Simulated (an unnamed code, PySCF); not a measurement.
System: C$_{2}$H, net charge 0, doublet state. It need not be the lowest isomer of its formula. 
Coordinates optimised at B3LYP-D3(BJ)/def2-TZVP (unnamed code):
SMILES: [C][CH]
```xyz
3

H      0.0000     0.0000    -1.5362
C      0.0000     0.0000    -0.4720
C      0.0000     0.0000     0.7280
```
Charge 0, spin multiplicity 2.

Dipole moments at this geometry, in debye (magnitudes).

```
level                program  dipole (D)
-------------------  -------  ----------
PBE/def2-TZVPD       unnamed        0.78
BP86/def2-TZVPD        PySCF        0.78
M06-L/def2-TZVPD       PySCF        0.78
r2SCAN/def2-TZVPD      PySCF        0.75
B97M-V/def2-TZVPD    unnamed        0.78
B3LYP/def2-TZVPD     unnamed        0.77
PBE0/def2-TZVPD      unnamed        0.77
TPSSh/def2-TZVPD       PySCF           …
HSE06/def2-TZVPD     unnamed        0.77
CCSD(T)/aug-cc-pVDZ  unnamed           …
```

Question: Fill in the missing entries.

Answer: 
- TPSSh/def2-TZVPD, dipole (D): 0.79
- CCSD(T)/aug-cc-pVDZ, dipole (D): 0.75
